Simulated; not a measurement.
in.yaml

```yaml
crystal:
  periodic: [false, false, false]
  atoms:
    - {symbol: Al, position_ang: [0.081150, -0.155679, 1.302350]}
    - {symbol: Al, position_ang: [-0.083724, 0.159703, -1.302834]}
    - {symbol: H, position_ang: [-0.007104, 1.117673, 2.279891]}
    - {symbol: H, position_ang: [0.076005, -1.225392, -2.266927]}
basis:
  gaussian: {orbitals: cc-pVDZ}
magnetization: {spin_polarized: false}
correlation: {method: ccsd, electrons: all, diis_vectors: 1}
scf: {lower_state_search: light}
```

```sh
$ dft run in.yaml --threads 1 --pin off --events-out ev --progress --plain --max-ram 2393MiB
```

Output:

```
448 factors; integrals over basis functions are off by at most 1.1e-3 eV
mean field evaluation 1: about -13194.5977 eV, gradient 8.6e0 eV
mean field evaluation 2: about -13194.5992 eV, gradient 8.6e0 eV
mean field evaluation 4: about -13195.1882 eV, gradient 6.6e-1 eV
mean field evaluation 8: about -13195.1945 eV, gradient 8.0e-4 eV
mean field evaluation 16: about -13191.8746 eV, gradient 1.9e0 eV
mean field evaluation 32: about -13191.9107 eV, gradient 5.6e-1 eV
mean field -13195.19449140 eV, -484.9144535349 hartree, gradient 2.0e-6 eV, S^2 0.000000; 1 other end points of the search recorded, 0 dependent functions left out; unrestricted orbitals would lower it
determinant -13195.19449140 eV, -484.9144535349 hartree, with singles and doubles -13199.70382341 eV, -485.0801684297 hartree
determinant -13191.91424596 eV, -484.7939067385 hartree, with singles and doubles -13196.66628898 eV, -484.9685410983 hartree
reference -13195.19449140 eV, -484.9144535349 hartree; 14, 14 occupied and 32, 32 virtual orbitals, 448 factors
second order -3.45685287 eV of doubles, -0.00000000 eV of singles
cycle   1  -4.50876139 eV  change    5.7e-4 eV  update   1.1e-3
cycle   2  -4.50856344 eV  change    2.0e-4 eV  update   7.1e-4
cycle   3  -4.50836246 eV  change    2.0e-4 eV  update   3.9e-4
cycle   4  -4.50836986 eV  change   -7.4e-6 eV  update   2.1e-4
cycle   5  -4.50839717 eV  change   -2.7e-5 eV  update   1.3e-4
cycle   6  -4.50842555 eV  change   -2.8e-5 eV  update   9.2e-5
cycle   7  -4.50846013 eV  change   -3.5e-5 eV  update   5.9e-5
cycle   8  -4.50847272 eV  change   -1.3e-5 eV  update   3.3e-5
cycle   9  -4.50848041 eV  change   -7.7e-6 eV  update   1.9e-5
Total energy: -13199.70297181 eV, -485.0801371339 hartree
```

Ran on 1 thread of Intel Xeon, shared host: 3.5 s wall, 0.24 GiB peak host memory.
